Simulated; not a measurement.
# UCCSDTQ/STO-3G run of CH2NSi (SMILES N#C[SiH2])

What is the energy change on altering one bond length of CH2NSi at UCCSDTQ/STO-3G? 

Program for the calculation: unnamed code.

74 further runs of the same task are left out: 5 that didn't finish, 69 set aside as unsound or not needed.

### Step 1. The structure to begin with

The species is CH2NSi (5 atoms), meant as a doublet with charge 0. As SMILES, `N#C[SiH2]`. The coordinates come from a PBE0-D4/def2-TZVP relaxation.

Bond lengths: N1–C2 1.155 Å, C2–Si3 1.830 Å, Si3–H4 1.480 Å, Si3–H5 1.480 Å. Angles: N1–C2–Si3 175.8°, C2–Si3–H4 109.4°, C2–Si3–H5 109.4°, H4–Si3–H5 114.2°.

### Step 2. The energy at UCCSDTQ/STO-3G

The input, job.yaml:

```yaml
crystal:
  periodic: [false, false, false]
  atoms:
    - {symbol: "N", position_ang: [1.041800, -1.219200, 1.572300]}
    - {symbol: C, position_ang: [0.565900, -0.625200, 0.703900]}
    - {symbol: Si, position_ang: [-0.092000, 0.267800, -0.751900]}
    - {symbol: H, position_ang: [-1.455400, -0.223000, -1.053700]}
    - {symbol: H, position_ang: [-0.010400, 1.726000, -0.511800]}
basis:
  gaussian:
    orbitals: STO-3G
magnetization:
  spin_polarized: true
  initial_magnetization: 1
accuracy: high
correlation:
  method: ccsdtq
  frozen_orbitals: {C: 1, H: 0, "N": 1, Si: 5}
scf:
  omitted_lower_state_checks: [cluster_reference, increment]
```

Launch:

```console
dft run job.yaml --threads 1 --pin off --max-ram 2610MiB --events-out events.jsonl --progress --plain --runs-dir runs
```

Output:

```text
Warning: RAYON_NUM_THREADS=1 ignored (pool sized by the plan → 1); use --threads N
Functional definition: HF
  name "HF"
  exchange = exact_x
  correlation = 0
these checks for a lower state are left out or cut short: cluster_reference, increment
375 factors; integrals over basis functions are off by at most 1.1e-8 eV
mean field evaluation 1: about -10278.4144 eV, gradient 2.2e1 eV
mean field evaluation 2: about -10278.4263 eV, gradient 2.2e1 eV
mean field evaluation 4: about -10281.8125 eV, gradient 2.1e0 eV
mean field evaluation 8: about -10281.9050 eV, gradient 3.3e-1 eV
mean field evaluation 16: about -10281.9395 eV, gradient 4.6e-4 eV
mean field evaluation 32: about -10274.4725 eV, gradient 1.0e0 eV
mean field -10281.93946480 eV, -377.8543059826 hartree, gradient 5.2e-8 eV, S^2 0.901845; 3 other end points of the search recorded, 0 dependent functions left out
7 core orbitals not correlated: weight in the atoms' cores, before any rotation towards them, 1.000 or more for the frozen orbitals, at most 0.000 for the correlated occupied ones
reference -10281.93946480 eV, -377.8543059826 hartree; 8, 7 occupied and 6, 7 virtual orbitals, 375 factors
second order -4.38137366 eV of doubles, -0.00000000 eV of singles
cycle   1  -4.67022641 eV  change   -2.9e-1 eV  update   9.6e-2
cycle   2  -5.21185950 eV  change   -5.4e-1 eV  update   5.2e-2
cycle   3  -5.41084358 eV  change   -2.0e-1 eV  update   3.1e-2
cycle   4  -5.42581323 eV  change   -1.5e-2 eV  update   1.3e-2
cycle   5  -5.43343505 eV  change   -7.6e-3 eV  update   6.2e-3
cycle   6  -5.43125227 eV  change    2.2e-3 eV  update   2.0e-3
cycle   7  -5.42886737 eV  change    2.4e-3 eV  update   1.0e-3
cycle   8  -5.42857032 eV  change    3.0e-4 eV  update   3.9e-4
cycle   9  -5.42867522 eV  change   -1.0e-4 eV  update   1.8e-4
cycle  10  -5.42871959 eV  change   -4.4e-5 eV  update   9.5e-5
cycle  11  -5.42872186 eV  change   -2.3e-6 eV  update   6.7e-5
cycle  12  -5.42872962 eV  change   -7.8e-6 eV  update   3.6e-5
cycle  13  -5.42872373 eV  change    5.9e-6 eV  update   1.7e-5
cycle  14  -5.42875131 eV  change   -2.8e-5 eV  update   9.2e-6
cycle  15  -5.42875383 eV  change   -2.5e-6 eV  update   3.9e-6
cycle  16  -5.42875562 eV  change   -1.8e-6 eV  update   2.7e-6
cycle  17  -5.42875320 eV  change    2.4e-6 eV  update   2.0e-6
cycle  18  -5.42875078 eV  change    2.4e-6 eV  update   1.0e-6
cycle  19  -5.42874943 eV  change    1.4e-6 eV  update   4.4e-7
cycle  20  -5.42874900 eV  change    4.3e-7 eV  update   2.1e-7
cycle  21  -5.42874905 eV  change   -4.5e-8 eV  update   1.0e-7
cycle  22  -5.42874912 eV  change   -7.6e-8 eV  update   6.3e-8
cycle  23  -5.42874921 eV  change   -8.9e-8 eV  update   4.3e-8
cycle  24  -5.42874920 eV  change    1.6e-8 eV  update   2.3e-8
cycle  25  -5.42874921 eV  change   -1.1e-8 eV  update   1.3e-8
cycle  26  -5.42874921 eV  change   -8.3e-9 eV  update   7.1e-9
cycle  27  -5.42874922 eV  change   -3.1e-9 eV  update   3.4e-9
cycle  28  -5.42874922 eV  change   -1.3e-9 eV  update   2.0e-9
cycle  29  -5.42874922 eV  change   9.0e-10 eV  update   1.3e-9
cycle  30  -5.42874922 eV  change    1.2e-9 eV  update  5.1e-10
Total energy: -10287.36821402 eV, -378.0538088365 hartree
Checks for a lower state left out: cluster_reference, increment
```

Run time: 69 s. Hardware: 1 thread of Arm Neoverse V1, shared host; peak memory 0.41 GiB.

### Step 3. The distorted shape, same level

The input, run.yaml:

```yaml
crystal:
  periodic: [false, false, false]
  atoms:
    - {symbol: "N", position_ang: [1.160762, -1.367684, 1.789377]}
    - {symbol: C, position_ang: [0.565900, -0.625200, 0.703900]}
    - {symbol: Si, position_ang: [-0.092000, 0.267800, -0.751900]}
    - {symbol: H, position_ang: [-1.455400, -0.223000, -1.053700]}
    - {symbol: H, position_ang: [-0.010400, 1.726000, -0.511800]}
basis:
  gaussian: {orbitals: STO-3G}
magnetization: {spin_polarized: true, initial_magnetization: 1}
correlation: {method: ccsdtq, frozen_orbitals: {C: 1, H: 0, "N": 1, Si: 5}}
accuracy: high
scf: {omitted_lower_state_checks: [cluster_reference, increment]}
```

Launch:

```console
dft run run.yaml --threads 1 --pin off --max-ram 2610MiB --events-out events.jsonl --progress --plain --runs-dir runs
```

Output:

```text
Warning: RAYON_NUM_THREADS=1 ignored (pool sized by the plan → 1); use --threads N
[... 4 set-up lines as earlier in the session ...]
these checks for a lower state are left out or cut short: cluster_reference, increment
371 factors; integrals over basis functions are off by at most 1.7e-8 eV
mean field evaluation 1: about -10271.0240 eV, gradient 3.1e1 eV
mean field evaluation 2: about -10271.0348 eV, gradient 3.1e1 eV
mean field evaluation 4: about -10277.7902 eV, gradient 3.6e0 eV
mean field evaluation 8: about -10277.9000 eV, gradient 1.3e0 eV
mean field evaluation 16: about -10280.8475 eV, gradient 8.6e-2 eV
mean field evaluation 32: about -10280.2132 eV, gradient 1.7e-8 eV
mean field evaluation 64: about -10277.8188 eV, gradient 3.9e-2 eV
mean field -10280.84762480 eV, -377.8141816027 hartree, gradient 2.0e-8 eV, S^2 2.144180; 3 other end points of the search recorded, 0 dependent functions left out
7 core orbitals not correlated: weight in the atoms' cores, before any rotation towards them, 1.000 or more for the frozen orbitals, at most 0.000 for the correlated occupied ones
reference -10280.84762480 eV, -377.8141816027 hartree; 8, 7 occupied and 6, 7 virtual orbitals, 371 factors
second order -2.31973101 eV of doubles, -0.00000000 eV of singles
cycle   1  -2.86107201 eV  change   -5.4e-1 eV  update   1.1e-1
cycle   2  -3.52062852 eV  change   -6.6e-1 eV  update   7.1e-2
cycle   3  -3.90281232 eV  change   -3.8e-1 eV  update   5.8e-2
cycle   4  -4.43887529 eV  change   -5.4e-1 eV  update   4.2e-2
cycle   5  -4.62326523 eV  change   -1.8e-1 eV  update   2.6e-2
cycle   6  -4.80035255 eV  change   -1.8e-1 eV  update   1.8e-2
cycle   7  -4.89153579 eV  change   -9.1e-2 eV  update   8.7e-3
cycle   8  -4.91304720 eV  change   -2.2e-2 eV  update   6.0e-3
cycle   9  -4.92339058 eV  change   -1.0e-2 eV  update   3.8e-3
cycle  10  -4.93790764 eV  change   -1.5e-2 eV  update   2.8e-3
cycle  11  -4.94501219 eV  change   -7.1e-3 eV  update   1.9e-3
cycle  12  -4.94874483 eV  change   -3.7e-3 eV  update   1.3e-3
cycle  13  -4.94990132 eV  change   -1.2e-3 eV  update   1.3e-3
cycle  14  -4.95160058 eV  change   -1.7e-3 eV  update   1.1e-3
cycle  15  -4.95303217 eV  change   -1.4e-3 eV  update   7.0e-4
cycle  16  -4.95435553 eV  change   -1.3e-3 eV  update   4.8e-4
cycle  17  -4.95477208 eV  change   -4.2e-4 eV  update   2.7e-4
cycle  18  -4.95488476 eV  change   -1.1e-4 eV  update   2.2e-4
cycle  19  -4.95475610 eV  change    1.3e-4 eV  update   1.6e-4
cycle  20  -4.95447370 eV  change    2.8e-4 eV  update   1.3e-4
cycle  21  -4.95423048 eV  change    2.4e-4 eV  update   1.0e-4
cycle  22  -4.95414276 eV  change    8.8e-5 eV  update   4.8e-5
cycle  23  -4.95416157 eV  change   -1.9e-5 eV  update   3.2e-5
cycle  24  -4.95419108 eV  change   -3.0e-5 eV  update   1.8e-5
cycle  25  -4.95422687 eV  change   -3.6e-5 eV  update   2.0e-5
cycle  26  -4.95424820 eV  change   -2.1e-5 eV  update   1.1e-5
cycle  27  -4.95425498 eV  change   -6.8e-6 eV  update   5.8e-6
cycle  28  -4.95425914 eV  change   -4.2e-6 eV  update   5.6e-6
cycle  29  -4.95426489 eV  change   -5.8e-6 eV  update   4.7e-6
cycle  30  -4.95426779 eV  change   -2.9e-6 eV  update   3.2e-6
cycle  31  -4.95426874 eV  change   -9.6e-7 eV  update   2.9e-6
cycle  32  -4.95426883 eV  change   -8.3e-8 eV  update   1.3e-6
cycle  33  -4.95426756 eV  change    1.3e-6 eV  update   1.2e-6
cycle  34  -4.95426720 eV  change    3.6e-7 eV  update   7.3e-7
cycle  35  -4.95426648 eV  change    7.2e-7 eV  update   6.4e-7
cycle  36  -4.95426436 eV  change    2.1e-6 eV  update   3.8e-7
cycle  37  -4.95426395 eV  change    4.1e-7 eV  update   2.8e-7
cycle  38  -4.95426369 eV  change    2.6e-7 eV  update   3.0e-7
cycle  39  -4.95426356 eV  change    1.3e-7 eV  update   9.4e-8
cycle  40  -4.95426350 eV  change    6.5e-8 eV  update   5.2e-8
cycle  41  -4.95426346 eV  change    3.4e-8 eV  update   2.8e-8
cycle  42  -4.95426345 eV  change    1.5e-8 eV  update   3.2e-8
cycle  43  -4.95426344 eV  change    7.2e-9 eV  update   1.7e-8
cycle  44  -4.95426344 eV  change    3.6e-9 eV  update   8.1e-9
cycle  45  -4.95426344 eV  change   1.1e-10 eV  update   3.2e-9
cycle  46  -4.95426343 eV  change    1.4e-9 eV  update   3.4e-9
cycle  47  -4.95426343 eV  change   6.5e-10 eV  update   2.5e-9
cycle  48  -4.95426343 eV  change    1.1e-9 eV  update  7.2e-10
cycle  49  -4.95426343 eV  change   7.1e-10 eV  update   1.2e-9
cycle  50  -4.95426343 eV  change   4.4e-10 eV  update  6.6e-10
cycle  51  -4.95426343 eV  change   3.6e-10 eV  update  3.3e-10
Total energy: -10285.80188823 eV, -377.9962474257 hartree
Checks for a lower state left out: cluster_reference, increment
```

Wall time 91 s (1 thread of Arm Neoverse V1, shared host); peak memory 0.41 GiB.

### Step 4. What came out

Level: UCCSDTQ/STO-3G, 7 core orbitals frozen.

| quantity | value |
| --- | --- |
| first shape: total energy | -378.05381 Eh |
| first shape: correlation energy (7 core orbitals frozen) | -199.5 mEh |
| first shape: ⟨S²⟩ of the reference determinant | 0.902 |
| first shape: T1 diagnostic | 0.038 |
| distorted shape: total energy | -377.99625 Eh |
| distorted shape: correlation energy (7 core orbitals frozen) | -182.1 mEh |
| distorted shape: ⟨S²⟩ of the reference determinant | 2.144 |
| distorted shape: T1 diagnostic | 0.106 |
| energy change with the N1–C2 bond stretched from 1.155 to 1.443 Å | 1.566 eV |

In words: With the N1–C2 bond stretched from 1.155 to 1.443 Å the energy rises by 1.57 eV (151 kJ/mol). The first shape isn't relaxed at this level, so the change isn't measured from a minimum. The minimal basis adds a large error of its own. ⟨S²⟩ (first shape) is 0.90 where a pure doublet has 0.75: the reference is spin-contaminated. ⟨S²⟩ (distorted shape) is 2.14 where a pure doublet has 0.75: the reference is spin-contaminated.
